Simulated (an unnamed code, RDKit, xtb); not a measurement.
# Solving CH7N4, step by step, part 2 of 2

Task: start from the formula CH7N4 (odd number of electrons), draw up candidate structures, narrow them down in stages, and characterise the one that lies lowest at 298.15 K.

xtb, the unnamed code and PySCF; isolated molecules. Earlier steps stand in the parts before.

## Step 10: c062a at MP2/def2-TZVPP

input.yaml

```yaml
crystal:
  periodic: [false, false, false]
  atoms:
    - {symbol: C, position_ang: [-0.572059, -0.183896, 0.365937]}
    - {symbol: N, position_ang: [-1.942156, 0.223760, 0.500464]}
    - {symbol: N, position_ang: [-0.560410, -1.644758, 0.438237]}
    - {symbol: N, position_ang: [0.159461, 0.413406, 1.454543]}
    - {symbol: "N", position_ang: [-0.021494, 0.144887, -0.931015]}
    - {symbol: H, position_ang: [-2.333234, 0.150059, -0.448724]}
    - {symbol: H, position_ang: [-1.017160, -2.042271, -0.382494]}
    - {symbol: H, position_ang: [-1.070716, -1.950134, 1.265532]}
    - {symbol: H, position_ang: [1.010628, -0.115249, 1.635421]}
    - {symbol: H, position_ang: [-0.410745, 0.414047, 2.297064]}
    - {symbol: H, position_ang: [0.157392, 1.147794, -0.949633]}
    - {symbol: H, position_ang: [0.885126, -0.312059, -1.027672]}
basis:
  gaussian:
    orbitals: def2-TZVPP
magnetization:
  spin_polarized: true
  initial_magnetization: 1
correlation:
  method: mp2
  frozen_orbitals: {"N": 1, H: 0, C: 1}
```

Started as:

```bash
dft run input.yaml --threads 2 --pin off --max-ram 4350MiB --events-out events.jsonl --progress --plain --runs-dir runs
```

The log of the run:

```text
Warning: RAYON_NUM_THREADS=2 ignored (pool sized by the plan → 2); use --threads N
Functional definition: HF
  name "HF"
  exchange = exact_x
  correlation = 0
1518 factors; integrals over basis functions are off by at most 1.1e-3 eV
mean field evaluation 1: about -7063.9032 eV, gradient 3.3e1 eV
mean field evaluation 2: about -7063.9061 eV, gradient 3.3e1 eV
mean field evaluation 4: about -7069.3927 eV, gradient 3.8e0 eV
mean field evaluation 8: about -7069.6612 eV, gradient 2.0e-1 eV
mean field -7069.66249793 eV, -259.8053048095 hartree, gradient 2.8e-6 eV, S^2 0.762289; 0 other end points of the search recorded, 0 dependent functions left out
5 core orbitals not correlated: weight in the atoms' cores, before any rotation towards them, 1.000 or more for the frozen orbitals, at most 0.000 for the correlated occupied ones
reference -7069.66249793 eV, -259.8053048095 hartree; 16, 15 occupied and 232, 233 virtual orbitals, 1518 factors
second order -26.81130933 eV of doubles, -0.00000000 eV of singles
Total energy: -7096.47380725 eV, -260.7906022538 hartree
```

Run time: 8.1 s. Hardware: 2 threads of Intel Xeon Platinum 8488C (Sapphire Rapids), shared host; peak memory 0.76 GiB.

## Step 11: c903b at CCSD(T)/def2-SVP

input.yaml

```yaml
crystal:
  periodic: [false, false, false]
  atoms:
    - {symbol: C, position_ang: [-0.351819, -0.653562, -0.013641]}
    - {symbol: N, position_ang: [-1.328751, -1.152894, -0.950448]}
    - {symbol: N, position_ang: [-0.545629, -1.154040, 1.336614]}
    - {symbol: "N", position_ang: [-0.324952, 0.793767, -0.008261]}
    - {symbol: "N", position_ang: [0.497365, 1.241679, 0.934242]}
    - {symbol: H, position_ang: [-1.036804, -0.901402, -1.894492]}
    - {symbol: H, position_ang: [0.640447, -1.027629, -0.344336]}
    - {symbol: H, position_ang: [-0.461750, -2.168553, 1.332764]}
    - {symbol: H, position_ang: [-1.500399, -0.947491, 1.634666]}
    - {symbol: H, position_ang: [0.622320, 0.627925, 1.746951]}
    - {symbol: H, position_ang: [-2.199089, -0.638488, -0.801791]}
    - {symbol: H, position_ang: [0.415025, 2.233988, 1.123300]}
basis:
  gaussian:
    orbitals: def2-SVP
magnetization:
  spin_polarized: true
  initial_magnetization: 1
correlation:
  method: ccsd_t
  frozen_orbitals: {"N": 1, H: 0, C: 1}
scf:
  omitted_lower_state_checks: [cluster_reference]
```

Started as:

```bash
dft run input.yaml --threads 2 --pin off --max-ram 4350MiB --events-out events.jsonl --progress --plain --runs-dir runs
```

The log of the run, shortened:

```text
Warning: RAYON_NUM_THREADS=2 ignored (pool sized by the plan → 2); use --threads N
[... 2 set-up lines as earlier in the session ...]
[...]
1087 factors; integrals over basis functions are off by at most 1.2e-3 eV
[...]
mean field -7060.79328643 eV, -259.4793672986 hartree, gradient 2.6e-6 eV, S^2 0.762128; 0 other end points of the search recorded, 0 dependent functions left out
5 core orbitals not correlated: weight in the atoms' cores, before any rotation towards them, 1.000 or more for the frozen orbitals, at most 0.000 for the correlated occupied ones
reference -7060.79328643 eV, -259.4793672986 hartree; 16, 15 occupied and 84, 85 virtual orbitals, 1087 factors
second order -21.62325092 eV of doubles, -0.00000000 eV of singles
cycle   1  -22.32919168 eV  change   -7.1e-1 eV  update   9.7e-2
[...]
cycle  12  -23.00892621 eV  change   -8.4e-7 eV  update   2.2e-5
perturbative correction -0.66583179 eV, -0.0244688671 hartree
Total energy: -7084.46804443 eV, -260.3493986078 hartree
Checks for a lower state left out: cluster_reference
```

Run time: 27 s. Hardware: 2 threads of Intel Xeon Platinum 8488C (Sapphire Rapids), shared host; peak memory 1.2 GiB.

## Step 12: Free energies and the winner

Energies in kcal/mol from c062a; G adds the thermal terms to the CCSD(T)/def2-SVP + MP2/def2-TZVPP - MP2/def2-SVP energy. The columns left of the relaxed level are at the tight-binding geometries.

```csv
label,SMILES,spin,GFN2-xTB,HF/STO-3G,r2SCAN-D4/def2-SVP,PBE0-D3(BJ)/def2-SVP,HF/def2-SVP,MP2/def2-SVP,CCSD(T)/def2-SVP + MP2/def2-TZVPP - MP2/def2-SVP,G,share at equilibrium,T1
c062a,[NH]C(N)(N)N,doublet,0.0,0.0,0.0,0.0,0.0,0.0,0.0,0.0,100.0 %,0.015
c903b,N[N]C(N)N,doublet,-4.0,0.9,6.3,4.1,12.3,8.0,8.1,8.6,< 0.1 %,0.016
c165b,[NH]NC(N)N,doublet,-0.5,2.1,7.6,7.0,14.2,9.8,10.4,10.9,< 0.1 %,0.016
```

Lowest found: c062a, `[NH]C(N)(N)N`, a doublet of point group C1. Bond lengths: C1–N2 1.436 Å, C1–N3 1.463 Å, C1–N4 1.441 Å, C1–N5 1.447 Å, N2–H6 1.029 Å, N3–H7 1.020 Å, N3–H8 1.019 Å, N4–H9 1.018 Å, N4–H10 1.017 Å, N5–H11 1.019 Å, N5–H12 1.020 Å. Some angles: N2–C1–N3 106.7°, N2–C1–N4 107.2°, N2–C1–N5 112.5°, N3–C1–N4 111.9°, N3–C1–N5 105.6°, N4–C1–N5 112.9°, C1–N2–H6 104.8°, C1–N3–H7 110.2°, C1–N3–H8 109.6°, C1–N4–H9 110.1°.

```xyz
12

C    -0.5721   -0.1839    0.3659
N    -1.9422    0.2238    0.5005
N    -0.5604   -1.6448    0.4382
N     0.1595    0.4134    1.4545
N    -0.0215    0.1449   -0.9310
H    -2.3332    0.1501   -0.4487
H    -1.0172   -2.0423   -0.3825
H    -1.0707   -1.9501    1.2655
H     1.0106   -0.1152    1.6354
H    -0.4107    0.4140    2.2971
H     0.1574    1.1478   -0.9496
H     0.8851   -0.3121   -1.0277
```

## Step 13: Density, orbitals and dipole (PBE0/def2-TZVPD)

input.yaml

```yaml
crystal:
  periodic: [false, false, false]
  atoms:
    - {symbol: C, position_ang: [-0.572059, -0.183896, 0.365937]}
    - {symbol: "N", position_ang: [-1.942156, 0.223760, 0.500464]}
    - {symbol: "N", position_ang: [-0.560410, -1.644758, 0.438237]}
    - {symbol: "N", position_ang: [0.159461, 0.413406, 1.454543]}
    - {symbol: "N", position_ang: [-0.021494, 0.144887, -0.931015]}
    - {symbol: H, position_ang: [-2.333234, 0.150059, -0.448724]}
    - {symbol: H, position_ang: [-1.017160, -2.042271, -0.382494]}
    - {symbol: H, position_ang: [-1.070716, -1.950134, 1.265532]}
    - {symbol: H, position_ang: [1.010628, -0.115249, 1.635421]}
    - {symbol: H, position_ang: [-0.410745, 0.414047, 2.297064]}
    - {symbol: H, position_ang: [0.157392, 1.147794, -0.949633]}
    - {symbol: H, position_ang: [0.885126, -0.312059, -1.027672]}
basis:
  gaussian:
    orbitals: def2-TZVPD
magnetization:
  spin_polarized: true
  initial_magnetization: 1
hamiltonian:
  xc: {name: PBE0}
output: {forces: true, orbitals: {seedname: orbitals}}
```

Started as:

```bash
dft run input.yaml --threads 2 --pin off --max-ram 4350MiB --events-out events.jsonl --progress --plain --runs-dir runs
```

The log of the run, shortened:

```text
Warning: RAYON_NUM_THREADS=2 ignored (pool sized by the plan → 2); use --threads N
[... 2 set-up lines as earlier in the session ...]
[...]
1247 factors; their error is unknown
[...]
mean field -7104.28442245 eV, -261.0776370683 hartree, gradient 7.2e-5 eV, S^2 0.755742; 0 other end points of the search recorded, 0 dependent functions left out
[...]
reference -7104.28445880 eV, -261.0776384038 hartree; 21, 20 occupied and 227, 228 virtual orbitals, 1247 factors
Total energy: -7104.28445880 eV, -261.0776384038 hartree
Atom 0 at    -0.572059    -0.183896     0.365937 Å, force    -0.034413    -0.040601     0.008973 eV/Å
Atom 1 at    -1.942156     0.223760     0.500464 Å, force    -0.036608    -0.008439    -0.239248 eV/Å
Atom 2 at    -0.560410    -1.644758     0.438237 Å, force    -0.252939    -0.183100     0.010624 eV/Å
Atom 3 at     0.159461     0.413406     1.454543 Å, force     0.075882    -0.127955     0.268547 eV/Å
Atom 4 at    -0.021494     0.144887    -0.931015 Å, force     0.282819     0.169385    -0.007783 eV/Å
Atom 5 at    -2.333234     0.150059    -0.448724 Å, force     0.022207     0.022875     0.201108 eV/Å
Atom 6 at    -1.017160    -2.042271    -0.382494 Å, force     0.101892     0.080914     0.151820 eV/Å
Atom 7 at    -1.070716    -1.950134     1.265532 Å, force     0.126056     0.055780    -0.157404 eV/Å
Atom 8 at     1.010628    -0.115249     1.635421 Å, force    -0.152210     0.140456    -0.038397 eV/Å
Atom 9 at    -0.410745     0.414047     2.297064 Å, force     0.108199     0.016638    -0.161128 eV/Å
Atom 10 at     0.157392     1.147794    -0.949633 Å, force    -0.059056    -0.193483    -0.030888 eV/Å
Atom 11 at     0.885126    -0.312059    -1.027672 Å, force    -0.181828     0.067530    -0.006223 eV/Å
Dipole moment:     0.158963    -0.282447    -0.020528 e Å
```

It took 9.3 s on 2 threads of Intel Xeon Platinum 8488C (Sapphire Rapids), shared host; peak memory 0.77 GiB.

## Step 14: Frequencies after a tight-binding relaxation (GFN2-xTB)

start.xyz

```xyz
12
c062a
C     -0.572059    -0.183896     0.365937
N     -1.942156     0.223760     0.500464
N     -0.560410    -1.644758     0.438237
N      0.159461     0.413406     1.454543
N     -0.021494     0.144887    -0.931015
H     -2.333234     0.150059    -0.448724
H     -1.017160    -2.042271    -0.382494
H     -1.070716    -1.950134     1.265532
H      1.010628    -0.115249     1.635421
H     -0.410745     0.414047     2.297064
H      0.157392     1.147794    -0.949633
H      0.885126    -0.312059    -1.027672
```

Started as:

```bash
xtb start.xyz --gfn 2 --ohess tight --uhf 1
```

The log of the run, shortened:

```text
* xtb version 6.7.1
[...]
          :  # basis functions                  27          :
[...]
          :  # electrons                        31          :
[...]
          :  Hamiltonian                  GFN2-xTB          :
[...]
          :  net charge                          0          :
          :  unpaired electrons                  1          :
[...]
   *** convergence criteria satisfied after 10 iterations ***
[...]
   *** GEOMETRY OPTIMIZATION CONVERGED AFTER 12 ITERATIONS ***
[...]
   *** convergence criteria satisfied after 3 iterations ***
[...]
         ::                     SUMMARY                     ::
         :::::::::::::::::::::::::::::::::::::::::::::::::::::
         :: total energy             -17.287091110273 Eh    ::
         :: gradient norm              0.000293487601 Eh/a0 ::
         :: HOMO-LUMO gap             10.134875807929 eV    ::
         ::.................................................::
         :: SCC energy               -17.464078190926 Eh    ::
         :: -> isotropic ES            0.048088686717 Eh    ::
         :: -> anisotropic ES         -0.005303046018 Eh    ::
         :: -> anisotropic XC          0.023064081895 Eh    ::
         :: -> dispersion             -0.006117360798 Eh    ::
         :: repulsion energy           0.176987080653 Eh    ::
         :: add. restraining           0.000000000000 Eh    ::
         :: total charge               0.000000000000 e     ::
         :::::::::::::::::::::::::::::::::::::::::::::::::::::
[...]
        16        1.0000           -0.3605124              -9.8100 (HOMO)
        17                          0.0119374               0.3248 (LUMO)
[...]
molecular dipole:
                 x           y           z       tot (Debye)
 q only:        0.387      -0.452       0.021
   full:        0.380      -0.580       0.014       1.762
molecular quadrupole (traceless):
[...]
          | TOTAL ENERGY              -17.287091110273 Eh   |
          | TOTAL ENTHALPY            -17.181656258648 Eh   |
          | TOTAL FREE ENERGY         -17.217896714608 Eh   |
          | GRADIENT NORM               0.000293502447 Eh/α |
[...]
```

## Step 15: The cation at the same geometry (PBE0/def2-TZVPD)

input.yaml

```yaml
crystal:
  periodic: [false, false, false]
  atoms:
    - symbol: C
      position_ang: [-0.572059, -0.183896, 0.365937]
    - symbol: N
      position_ang: [-1.942156, 0.223760, 0.500464]
    - symbol: "N"
      position_ang: [-0.560410, -1.644758, 0.438237]
    - symbol: "N"
      position_ang: [0.159461, 0.413406, 1.454543]
    - symbol: N
      position_ang: [-0.021494, 0.144887, -0.931015]
    - symbol: H
      position_ang: [-2.333234, 0.150059, -0.448724]
    - symbol: H
      position_ang: [-1.017160, -2.042271, -0.382494]
    - symbol: H
      position_ang: [-1.070716, -1.950134, 1.265532]
    - symbol: H
      position_ang: [1.010628, -0.115249, 1.635421]
    - symbol: H
      position_ang: [-0.410745, 0.414047, 2.297064]
    - symbol: H
      position_ang: [0.157392, 1.147794, -0.949633]
    - symbol: H
      position_ang: [0.885126, -0.312059, -1.027672]
basis:
  gaussian:
    orbitals: def2-TZVPD
hamiltonian:
  xc: pbe0
total_charge: 1
```

Started as:

```bash
dft run input.yaml --threads 2 --pin off --max-ram 4350MiB --events-out events.jsonl --progress --plain --runs-dir runs
```

The log of the run:

```text
Warning: RAYON_NUM_THREADS=2 ignored (pool sized by the plan → 2); use --threads N
[... 2 set-up lines as earlier in the session ...]
  parameter a = 0.25
  parameter kappa = 0.804
  parameter beta = 0.06672455060314922
  exchange = (1 - a)*pbe_x(kappa = kappa, mu = beta*pi^2/3) + a*exact_x
  correlation = pbe_c(beta = beta)
1247 factors; their error is unknown
mean field evaluation 1: about -7078.1721 eV, gradient 9.3e1 eV
mean field evaluation 2: about -7036.6196 eV, gradient 1.5e2 eV
mean field evaluation 4: about -7093.8799 eV, gradient 1.7e1 eV
mean field evaluation 8: about -7094.7035 eV, gradient 9.9e-1 eV
mean field evaluation 16: about -7094.6991 eV, gradient 2.7e-3 eV
mean field -7094.69906674 eV, -260.7253817428 hartree, gradient 7.0e-5 eV, S^2 0.000000; 0 other end points of the search recorded, 0 dependent functions left out
reference -7094.69910088 eV, -260.7253829975 hartree; 20, 20 occupied and 228, 228 virtual orbitals, 1247 factors
Total energy: -7094.69910088 eV, -260.7253829975 hartree
```

Run time: 3.9 s. Hardware: 2 threads of Intel Xeon Platinum 8488C (Sapphire Rapids), shared host.

Difference from the parent: 9.59 eV. Only this spin of the product was run; a higher spin can lie lower.

## Step 16: The anion at the same geometry (PBE0/def2-TZVPD)

input.yaml: that of step 15 with these lines changed.

```diff
@@ -5,3 +5,3 @@
       position_ang: [-0.572059, -0.183896, 0.365937]
-    - symbol: N
+    - symbol: "N"
       position_ang: [-1.942156, 0.223760, 0.500464]
@@ -11,3 +11,3 @@
       position_ang: [0.159461, 0.413406, 1.454543]
-    - symbol: N
+    - symbol: "N"
       position_ang: [-0.021494, 0.144887, -0.931015]
@@ -31,3 +31,5 @@
 hamiltonian:
-  xc: pbe0
-total_charge: 1
+  xc: {name: PBE0}
+total_charge: -1
+scf:
+  lower_state_search: off
```

Started as:

```bash
dft run input.yaml --threads 2 --pin off --max-ram 4350MiB --events-out events.jsonl --progress --plain --runs-dir runs
```

The log of the run, shortened:

```text
Warning: RAYON_NUM_THREADS=2 ignored (pool sized by the plan → 2); use --threads N
[... 2 set-up lines as earlier in the session ...]
[...]
1247 factors; their error is unknown
[...]
mean field -7104.75966462 eV, -261.0951018956 hartree, gradient 9.9e-6 eV, S^2 0.000000; 0 other end points of the search recorded, 0 dependent functions left out
reference -7104.75970092 eV, -261.0951032296 hartree; 21, 21 occupied and 227, 227 virtual orbitals, 1247 factors
Total energy: -7104.75970092 eV, -261.0951032296 hartree
Checks for a lower state left out: stability, starts, cluster_reference, orbital_swaps, neighbouring_geometries, increment
```

Run time: 2.5 s. Hardware: 2 threads of Intel Xeon Platinum 8488C (Sapphire Rapids), shared host.

Parent less the species with the added electron: 0.48 eV.

## Step 17: The quartet at the same geometry (PBE0/def2-TZVPD)

input.yaml

```yaml
crystal:
  periodic: [false, false, false]
  atoms:
    - {symbol: C, position_ang: [-0.572059, -0.183896, 0.365937]}
    - {symbol: N, position_ang: [-1.942156, 0.223760, 0.500464]}
    - {symbol: N, position_ang: [-0.560410, -1.644758, 0.438237]}
    - {symbol: "N", position_ang: [0.159461, 0.413406, 1.454543]}
    - {symbol: "N", position_ang: [-0.021494, 0.144887, -0.931015]}
    - {symbol: H, position_ang: [-2.333234, 0.150059, -0.448724]}
    - {symbol: H, position_ang: [-1.017160, -2.042271, -0.382494]}
    - {symbol: H, position_ang: [-1.070716, -1.950134, 1.265532]}
    - {symbol: H, position_ang: [1.010628, -0.115249, 1.635421]}
    - {symbol: H, position_ang: [-0.410745, 0.414047, 2.297064]}
    - {symbol: H, position_ang: [0.157392, 1.147794, -0.949633]}
    - {symbol: H, position_ang: [0.885126, -0.312059, -1.027672]}
basis:
  gaussian:
    orbitals: def2-TZVPD
hamiltonian:
  xc: pbe0
magnetization:
  spin_polarized: true
  initial_magnetization: 3
```

Started as:

```bash
dft run input.yaml --threads 2 --pin off --max-ram 4350MiB --events-out events.jsonl --progress --plain --runs-dir runs
```

The log of the run, shortened:

```text
Warning: RAYON_NUM_THREADS=2 ignored (pool sized by the plan → 2); use --threads N
[... 7 set-up lines as earlier in the session ...]
1247 factors; their error is unknown
mean field evaluation 1: about -7089.5670 eV, gradient 4.7e1 eV
mean field evaluation 2: about -7079.5350 eV, gradient 6.5e1 eV
mean field evaluation 4: about -7097.9708 eV, gradient 6.1e0 eV
mean field evaluation 8: about -7098.1867 eV, gradient 1.0e0 eV
mean field evaluation 16: about -7098.2283 eV, gradient 1.3e-1 eV
mean field evaluation 32: about -7098.2189 eV, gradient 2.0e-5 eV
mean field -7098.21890369 eV, -260.8547333649 hartree, gradient 5.7e-6 eV, S^2 3.763225; 6 other end points of the search recorded, 0 dependent functions left out
reference -7098.21894226 eV, -260.8547347826 hartree; 22, 19 occupied and 226, 229 virtual orbitals, 1247 factors
Total energy: -7098.21894226 eV, -260.8547347826 hartree
```

Run time: 25 s. Hardware: 2 threads of Intel Xeon Platinum 8488C (Sapphire Rapids), shared host; peak memory 1.1 GiB.

It lies 6.07 eV above the doublet.

## Step 18: What came out

The summary covers parts 1 to 2.

| quantity | value |
| --- | --- |
| lowest structure found | [NH]C(N)(N)N, doublet, C1 |
| next finalist | N[N]C(N)N, doublet, 8.6 kcal/mol higher in G |
| share at equilibrium, among the finalists | 100.0 % |
| funnel | 78 starts, 63 minima at GFN2-xTB, 16 screening runs, 5 relaxed, 3 ranked |
| harmonic wavenumbers, lowest and highest (PBE0-D3(BJ)/def2-SVP) | 266 and 3644 cm⁻¹ |
| rotational constants, same geometry | 0.1798, 0.1751, 0.1654 cm⁻¹ |
| dipole moment (PBE0/def2-TZVPD) | 1.56 D |
| HOMO energy (highest over α and β) (PBE0/def2-TZVPD) | -7.13 eV |
| LUMO energy (lowest over α and β) (PBE0/def2-TZVPD) | -2.37 eV |
| vertical ionisation energy (to the singlet cation) | 9.59 eV |
| vertical electron affinity | 0.48 eV |
| vertical quartet less doublet | +6.07 eV |

In words: The search ends on `[NH]C(N)(N)N`. The margin of 8.6 kcal/mol over the next finalist is beyond the usual error of the last level; it says nothing of structures that weren't ranked. HF/STO-3G, r2SCAN-D4/def2-SVP, PBE0-D3(BJ)/def2-SVP, HF/def2-SVP and MP2/def2-SVP already put its bonding pattern lowest among the structures in one piece; GFN2-xTB favours the doublet N[N]C(N)N. 21 minima inside the window were never screened. A loose complex, N.[NH][C]([NH])N, lay +1.7 kcal/mol from the best structure in one piece at the screening level; it was neither relaxed nor ranked, and may be the true minimum. Lowest found is not proven lowest: the search is finite, and each finalist counts with one conformer. Patterns outside the rules of the enumeration were met only by chance.
